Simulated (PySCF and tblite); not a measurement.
Values are calculated unless marked as measured or tabulated.
System: C4H6O, numbered as in [CH2:1]=[CH:2][C:3]([CH3:4])=[O:5].

Motion: rotation about the C2–C3 bond (torsion C1–C2–C3–C4 from 180° to 359°, rising). GFN2-xTB gives an electronic barrier of 3.4 kcal/mol and a reaction energy of 0.7 kcal/mol.

(1) What does PBE0/pcSseg-1 + D3(BJ) give on GFN2-xTB geometries?

Programs: tblite and PySCF.

Answers

(1) A barrier of 6.1 kcal/mol, 2.7 above the tight-binding barrier (from unrounded values), a reaction energy of 0.0 kcal/mol and, with GFN2-xTB thermal terms, ΔG‡(298 K) = 6.0 kcal/mol and k = 4.6×10⁸ s⁻¹ (2 equivalent paths).

The run behind this (11 atoms in its input) needed 54 s of wall time on one thread of Intel Xeon Platinum 8488C, with a peak memory of 0.54 GiB. The host was shared, so the time is rough.
